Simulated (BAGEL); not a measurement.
# One shape, several levels: doublet [C3H4O2]+

Wanted: a comparison of 4 runs (UHF/3-21G, ROHF/6-31G*, ROHF/def2-SVP, UHF/def2-SVP) of doublet [C3H4O2]+. 

The results are computed with BAGEL 1.2.2.

### Step 1. The system as given

The species is [C3H4O2]+ (9 atoms), meant as a doublet with charge +1. As SMILES of the parent species, `C1=COCO1`. The shape is that of a PBE0-D4/def2-TZVP optimisation. That shape belongs to the parent species and isn't relaxed for this state.

Bond lengths: C1–C2 1.324 Å, C2–O3 1.377 Å, O3–C4 1.414 Å, C1–O5 1.377 Å, C4–O5 1.414 Å, C1–H6 1.076 Å, C2–H7 1.076 Å, C4–H8 1.090 Å, C4–H9 1.103 Å. Some angles: C1–C2–O3 110.2°, C2–C1–O5 110.2°, C2–O3–C4 103.6°, O3–C4–O5 106.9°, C1–O5–C4 103.6°, C1–C2–H7 132.0°, O3–C2–H7 117.8°, C2–C1–H6 132.0°, O5–C1–H6 117.7°, O3–C4–H8 110.0°.

### Step 2. A single-point energy at UHF/3-21G (density fitting with qzvpp-jkfit) (run 1)

Contents of job.json:

```json
{ "bagel": [

{
  "title": "molecule",
  "basis": "3-21g",
  "df_basis": "qzvpp-jkfit",
  "angstrom": "true",
  "geometry": [
    { "atom": "C", "xyz": [       0.196500,       1.125100,      -0.040700 ] },
    { "atom": "C", "xyz": [       0.734400,       0.232800,      -0.857600 ] },
    { "atom": "O", "xyz": [       0.135900,      -0.994400,      -0.680300 ] },
    { "atom": "C", "xyz": [      -0.567100,      -0.847500,       0.538200 ] },
    { "atom": "O", "xyz": [      -0.787500,       0.537500,       0.722200 ] },
    { "atom": "H", "xyz": [       0.359300,       2.182100,       0.079200 ] },
    { "atom": "H", "xyz": [       1.482600,       0.319000,      -1.626200 ] },
    { "atom": "H", "xyz": [      -1.521100,      -1.372100,       0.483200 ] },
    { "atom": "H", "xyz": [       0.055600,      -1.229000,       1.364900 ] }
  ]
},

{ "title": "uhf", "charge": 1, "nopen": 1 },

{ "title": "print", "file": "orbitals.molden", "orbitals": "true" }

]}
```

The run is started by

```bash
$ BAGEL_NUM_THREADS=1 BAGEL job.json > job.out
```

Log:

```text
* using 1 threads per process

  ===============================================================
  ===============================================================

  *** Geometry ***

  { "atom" : "C", "xyz" : [      0.371331,      2.126131,     -0.076912 ] },
  { "atom" : "C", "xyz" : [      1.387815,      0.439928,     -1.620629 ] },
  { "atom" : "O", "xyz" : [      0.256814,     -1.879144,     -1.285581 ] },
  { "atom" : "C", "xyz" : [     -1.071664,     -1.601543,      1.017051 ] },
  { "atom" : "O", "xyz" : [     -1.488159,      1.015728,      1.364760 ] },
  { "atom" : "H", "xyz" : [      0.678979,      4.123571,      0.149666 ] },
  { "atom" : "H", "xyz" : [      2.801708,      0.602823,     -3.073073 ] },
  { "atom" : "H", "xyz" : [     -2.874462,     -2.592893,      0.913116 ] },
  { "atom" : "H", "xyz" : [      0.105069,     -2.322473,      2.579287 ] },

  Number of auxiliary basis functions:      451

  Since a DF basis is specified, we compute 2- and 3-index integrals:
    o Being stored without compression. Storage requirement is 0.010 GB

  Number of basis functions:       53
  Number of electrons      :       38

    * METHOD: MOLECULE                             0.15

  *** Open-shell HF ***

  === Nuclear Repulsion ===
   179.2240500758

      * DIIS with orbital gradients will be used.

  === UHF iteration (3-21g) ===
      0       -263.70883324          0.03944770           0.06
      1       -263.79738526          0.02388626           0.06
      2       -263.81261038          0.01611125           0.06
      3       -263.82401515          0.00121651           0.06
      4       -263.82433197          0.00036825           0.06
      5       -263.82438221          0.00011727           0.06
      6       -263.82439906          0.00007000           0.06
      7       -263.82440521          0.00006101           0.06
      8       -263.82440789          0.00004385           0.06
      9       -263.82441093          0.00002532           0.06
     10       -263.82441116          0.00000414           0.06
     11       -263.82441122          0.00000190           0.06
     12       -263.82441125          0.00000072           0.06
     13       -263.82441125          0.00000034           0.06
     14       -263.82441126          0.00000018           0.06
     15       -263.82441126          0.00000010           0.06
     16       -263.82441126          0.00000005           0.06
     17       -263.82441126          0.00000004           0.06
     18       -263.82441126          0.00000003           0.06
     19       -263.82441126          0.00000003           0.06
     20       -263.82441126          0.00000002           0.06
     21       -263.82441126          0.00000001           0.06
    * SCF iteration converged.

    * S^2 (UHF) is 0.7668

    * Permanent dipole moment:
           (   -0.779308,    -0.586742,     0.127460) a.u.

    * METHOD: UHF                                  1.34

    * METHOD: PRINT                                0.01

  ===============================================================
```

Run time: 1.6 s. Hardware: 1 thread of Arm Neoverse V1, shared host.

### Step 3. The energy at ROHF/6-31G(d) (density fitting with qzvpp-jkfit, spherical functions) (run 2)

Contents of input.json:

```json
{ "bagel" : [

{
  "title" : "molecule",
  "basis" : "6-31gs.json",
  "df_basis" : "qzvpp-jkfit",
  "angstrom" : true,
  "geometry" : [
    { "atom" : "C", "xyz" : [       0.196500,       1.125100,      -0.040700 ] },
    { "atom" : "C", "xyz" : [       0.734400,       0.232800,      -0.857600 ] },
    { "atom" : "O", "xyz" : [       0.135900,      -0.994400,      -0.680300 ] },
    { "atom" : "C", "xyz" : [      -0.567100,      -0.847500,       0.538200 ] },
    { "atom" : "O", "xyz" : [      -0.787500,       0.537500,       0.722200 ] },
    { "atom" : "H", "xyz" : [       0.359300,       2.182100,       0.079200 ] },
    { "atom" : "H", "xyz" : [       1.482600,       0.319000,      -1.626200 ] },
    { "atom" : "H", "xyz" : [      -1.521100,      -1.372100,       0.483200 ] },
    { "atom" : "H", "xyz" : [       0.055600,      -1.229000,       1.364900 ] }
  ]
},

{ "title" : "rohf", "charge" : 1, "nopen" : 1 },

{ "title" : "print", "file" : "orbitals.molden", "orbitals" : true }

]}
```

The basis set 6-31G* is read from a file made from the Basis Set Exchange's data (not shown).

The run is started by

```bash
$ BAGEL_NUM_THREADS=1 BAGEL input.json > input.out
```

Log:

```text
* using 1 threads per process

  ===============================================================
  ===============================================================

  *** Geometry ***

  { "atom" : "C", "xyz" : [      0.371331,      2.126131,     -0.076912 ] },
  { "atom" : "C", "xyz" : [      1.387815,      0.439928,     -1.620629 ] },
  { "atom" : "O", "xyz" : [      0.256814,     -1.879144,     -1.285581 ] },
  { "atom" : "C", "xyz" : [     -1.071664,     -1.601543,      1.017051 ] },
  { "atom" : "O", "xyz" : [     -1.488159,      1.015728,      1.364760 ] },
  { "atom" : "H", "xyz" : [      0.678979,      4.123571,      0.149666 ] },
  { "atom" : "H", "xyz" : [      2.801708,      0.602823,     -3.073073 ] },
  { "atom" : "H", "xyz" : [     -2.874462,     -2.592893,      0.913116 ] },
  { "atom" : "H", "xyz" : [      0.105069,     -2.322473,      2.579287 ] },

  Number of auxiliary basis functions:      451

  Since a DF basis is specified, we compute 2- and 3-index integrals:
    o Being stored without compression. Storage requirement is 0.022 GB

  Number of basis functions:       78
  Number of electrons      :       38

    * METHOD: MOLECULE                             0.20

  *** Open-shell HF ***

  === Nuclear Repulsion ===
   179.2240500758

      * DIIS with orbital gradients will be used.

  === ROHF iteration (6-31gs.json) ===
      0       -265.14816588          0.03777334           0.09
      1       -265.25476458          0.02436383           0.09
      2       -265.28143031          0.01776978           0.09
      3       -265.31072859          0.00121764           0.09
      4       -265.31119763          0.00064373           0.09
      5       -265.31134570          0.00038593           0.09
      6       -265.31146932          0.00013118           0.09
      7       -265.31150009          0.00003817           0.09
      8       -265.31150971          0.00001560           0.09
      9       -265.31150999          0.00000262           0.09
     10       -265.31151095          0.00000077           0.09
     11       -265.31151107          0.00000031           0.09
     12       -265.31151104          0.00000010           0.09
     13       -265.31151105          0.00000006           0.09
     14       -265.31151105          0.00000002           0.09
     15       -265.31151105          0.00000001           0.09
    * SCF iteration converged.

    * S^2 (ROHF) is 0.7500

    * Permanent dipole moment:
           (   -0.838537,    -0.734937,     0.250457) a.u.

    * METHOD: ROHF                                 1.58

    * METHOD: PRINT                                0.02

  ===============================================================
```

It took 1.9 s on 1 thread of Arm Neoverse V1, shared host; peak memory 0.1 GiB.

Run 3 isn't shown in full; the table further down has it.

### Step 4. The energy at UHF/def2-SVP (density fitting with qzvpp-jkfit) (run 4)

Contents of hf.json:

```json
{ "bagel" : [

{
  "title" : "molecule",
  "basis" : "svp",
  "df_basis" : "qzvpp-jkfit",
  "angstrom" : "true",
  "geometry" : [
    { "atom" : "C", "xyz" : [       0.196500,       1.125100,      -0.040700 ] },
    { "atom" : "C", "xyz" : [       0.734400,       0.232800,      -0.857600 ] },
    { "atom" : "O", "xyz" : [       0.135900,      -0.994400,      -0.680300 ] },
    { "atom" : "C", "xyz" : [      -0.567100,      -0.847500,       0.538200 ] },
    { "atom" : "O", "xyz" : [      -0.787500,       0.537500,       0.722200 ] },
    { "atom" : "H", "xyz" : [       0.359300,       2.182100,       0.079200 ] },
    { "atom" : "H", "xyz" : [       1.482600,       0.319000,      -1.626200 ] },
    { "atom" : "H", "xyz" : [      -1.521100,      -1.372100,       0.483200 ] },
    { "atom" : "H", "xyz" : [       0.055600,      -1.229000,       1.364900 ] }
  ]
},

{
  "title" : "uhf",
  "charge" : 1,
  "nopen" : 1
},

{
  "title" : "print",
  "file" : "orbitals.molden",
  "orbitals" : "true"
}

]}
```

The run is started by

```bash
$ BAGEL_NUM_THREADS=1 BAGEL hf.json > hf.out
```

Log:

```text
* using 1 threads per process

  ===============================================================
  ===============================================================

  *** Geometry ***

  { "atom" : "C", "xyz" : [      0.371331,      2.126131,     -0.076912 ] },
  { "atom" : "C", "xyz" : [      1.387815,      0.439928,     -1.620629 ] },
  { "atom" : "O", "xyz" : [      0.256814,     -1.879144,     -1.285581 ] },
  { "atom" : "C", "xyz" : [     -1.071664,     -1.601543,      1.017051 ] },
  { "atom" : "O", "xyz" : [     -1.488159,      1.015728,      1.364760 ] },
  { "atom" : "H", "xyz" : [      0.678979,      4.123571,      0.149666 ] },
  { "atom" : "H", "xyz" : [      2.801708,      0.602823,     -3.073073 ] },
  { "atom" : "H", "xyz" : [     -2.874462,     -2.592893,      0.913116 ] },
  { "atom" : "H", "xyz" : [      0.105069,     -2.322473,      2.579287 ] },

  Number of auxiliary basis functions:      451

  Since a DF basis is specified, we compute 2- and 3-index integrals:
    o Being stored without compression. Storage requirement is 0.029 GB

  Number of basis functions:       90
  Number of electrons      :       38

    * METHOD: MOLECULE                             0.21

  *** Open-shell HF ***

  === Nuclear Repulsion ===
   179.2240500758

      * DIIS with orbital gradients will be used.

  === UHF iteration (svp) ===
      0       -264.97281768          0.02734896           0.11
      1       -265.07337859          0.01540089           0.11
      2       -265.09151715          0.01063719           0.11
      3       -265.10626043          0.00099112           0.11
      4       -265.10678042          0.00035527           0.11
      5       -265.10683936          0.00017643           0.11
      6       -265.10687741          0.00006629           0.11
      7       -265.10688360          0.00003362           0.11
      8       -265.10688640          0.00002006           0.11
      9       -265.10688780          0.00000578           0.11
     10       -265.10688807          0.00000220           0.11
     11       -265.10688813          0.00000104           0.11
     12       -265.10688816          0.00000048           0.11
     13       -265.10688816          0.00000020           0.11
     14       -265.10688817          0.00000012           0.11
     15       -265.10688817          0.00000006           0.11
     16       -265.10688817          0.00000004           0.11
     17       -265.10688817          0.00000003           0.11
     18       -265.10688817          0.00000002           0.11
     19       -265.10688817          0.00000001           0.11
    * SCF iteration converged.

    * S^2 (UHF) is 0.7653

    * Permanent dipole moment:
           (   -0.797401,    -0.673487,     0.210354) a.u.

    * METHOD: UHF                                  2.29

    * METHOD: PRINT                                0.02

  ===============================================================
```

Wall time 2.7 s (1 thread of Arm Neoverse V1, shared host); peak memory 0.12 GiB.

### Step 5. Overview of the runs

```csv
run,level,energy (Eh),⟨S²⟩,wall time
1,UHF/3-21G (density fitting with qzvpp-jkfit),-263.824411,0.767,1.6 s
2,"ROHF/6-31G* (density fitting with qzvpp-jkfit, spherical functions)",-265.311511,0.750,1.9 s
3,ROHF/def2-SVP (density fitting with qzvpp-jkfit),-265.102248,0.750,2.3 s
4,UHF/def2-SVP (density fitting with qzvpp-jkfit),-265.106888,0.765,2.7 s
```

### Step 6. What came out

| quantity | value |
| --- | --- |
| run 4: total energy | -265.10689 Eh |
| run 4: ⟨S²⟩ | 0.765 |

What this shows: Over the runs the total energy spans 40.466 eV. All runs together took 8.5 s, the longest 2.7 s.
